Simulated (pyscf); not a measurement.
H₃C–GeH₃ + H atom (H•) → H₃C–GeH₂• + hydrogen (H₂), a hydrogen abstraction (doublet surface; Ge–H broken, H–H formed). Structures and frequencies: ωB97X-D3(BJ)/def2-SVP in PySCF. Energies in kcal/mol from the separated reactants.

Small-basis levels: PySCF, no dispersion term, spherical d functions. AM1 to PM7: differences of heats of formation from MOPAC, which are fitted to 298 K values and so differ in kind from electronic energies by zero-point and thermal terms. GFN2-xTB: tblite, with the added spin-polarisation term for open shells, which standard GFN2-xTB lacks and which shifts reaction energies with free H atoms strongly. Open shells are spin-unrestricted. 

```tsv
level	barrier	reaction energy
HF/6-31G*+LANL2DZ	8.4	-14.3
MP2/6-31G*+LANL2DZ	7.4	-17.0
PBE/6-31G*+LANL2DZ	-0.2	-20.7
B3LYP/STO-3G	1.2	-15.4
B3LYP/3-21G	-0.8	-21.1
B3LYP/LANL2DZ	-0.1	-22.6
B3LYP/6-31G*+LANL2DZ	0.0	-22.6
M06-2X/6-31G*+LANL2DZ	…	-17.0
PBE/def2-SVP	-0.8	-16.5
GFN2-xTB	0.8	0.0
AM1	-5.8	-46.7
PM7	-11.2	-63.7
ωB97M-D3(BJ)/def2-TZVP	…	-19.0
```

Fill in the missing entries.


- M06-2X/6-31G*+LANL2DZ, barrier: 3.7
- ωB97M-D3(BJ)/def2-TZVP, barrier: 2.9

Against the last row the barrier runs from -14.2 (PM7) to +5.4 kcal/mol (HF/6-31G*+LANL2DZ). At PBE/6-31G*+LANL2DZ, B3LYP/3-21G, B3LYP/LANL2DZ, PBE/def2-SVP, AM1, PM7 this geometry lies under one side, so the entry may be no barrier of that level: it is a single point on another level's saddle. ωB97M-D3(BJ)/def2-TZVP has limits of its own. One saddle was located; it need not be the lowest between these sides. The angle at the transferred H is 177°. In the def2 sets elements up to Kr have no core potential.
